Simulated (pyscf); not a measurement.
# Concerted two-bond exchange: H₂C=SiH–Cl + hydrogen (H₂) → H₃C–SiH: [singlet] + hydrogen chloride (HCl)

Gas phase, singlet surface, charge 0. Bonds broken: Si2–Cl7, H3–H8. Bonds formed: C1–H3, Cl7–H8. Optimised with ωB97X-D3(BJ)/def2-SVP in PySCF.

Transition state (Å):

```xyz
8

C      0.7082    -0.0592    -0.0323
Si    -1.1433    -0.3400    -0.1163
H      0.9408     1.3516    -0.0590
H      1.3930    -0.3920    -0.8320
H      1.1628    -0.2063     0.9586
H     -1.4570     0.3468    -1.4229
Cl    -1.3793     1.4130     1.1710
H      0.3324     1.7824     0.4583
```

One imaginary mode, 1024i cm⁻¹; descent along it reached the two sides named, in the forms told below.

```tsv
bond	change	reactant side (Å)	saddle	product side
Si2–Cl7	breaks	2.049	2.188	2.7
H3–H8	breaks	0.760	0.907	2.7
C1–H3	forms	3.9	1.430	1.102
Cl7–H8	forms	3.0	1.891	1.292
```

Electronic energies relative to the separated reactants (eV):

```tsv
level	barrier	reaction energy	reverse barrier
ωB97X-D3(BJ)/def2-TZVP	2.31	+0.91	1.40
PBE/def2-TZVP	1.78	+0.89	0.89
r²SCAN/def2-TZVP	1.99	+1.05	0.94
B3LYP-D3(BJ)/def2-TZVP	2.06	+0.86	1.20
PBE0-D3(BJ)/def2-TZVP	1.98	+0.83	1.14
M06-2X/def2-TZVP	2.27	+0.83	1.44
ωB97M-D3(BJ)/def2-TZVP	2.22	+0.73	1.49
HF/def2-TZVP	2.95	+0.52	2.43
```

With ωB97M-D3(BJ)/def2-TZVP energies and thermal terms (ideal gas, 1 atm, RRHO with modes under 100 cm⁻¹ raised to 100, one conformer, R ln 2 for chiral ones without a mode under 150 cm⁻¹), in eV:

```json
[
 {"T (K)": "298", "ΔH‡": "2.21", "ΔG‡": "2.57", "ΔH": "+0.84", "ΔG": "+0.74"},
 {"T (K)": "600", "ΔH‡": "2.18", "ΔG‡": "2.96", "ΔH": "+0.80", "ΔG": "+0.65"},
 {"T (K)": "900", "ΔH‡": "2.17", "ΔG‡": "3.35", "ΔH": "+0.77", "ΔG": "+0.59"},
 {"T (K)": "1200", "ΔH‡": "2.19", "ΔG‡": "3.74", "ΔH": "+0.75", "ΔG": "+0.53"}
]
```

On the product side the descent ends in a complex (not fully relaxed), 0.32 eV under the separated species and 1.72 eV under the saddle at ωB97X-D3(BJ)/def2-TZVP. This saddle turned up in a search for another step; its sides and bond changes are read from the two ends of the descent. The same reactants have a lower exit, to H₃C–SiH₂–Cl (barrier +1.23 eV at ωB97M-D3(BJ)/def2-TZVP, against +2.22 eV here). H₂C=SiH–Cl lies 0.59 eV over its isomer H₃C–Si:–Cl [singlet] (electronic energy, ωB97M-D3(BJ)/def2-TZVP). One saddle was located; it need not be the lowest between these sides.
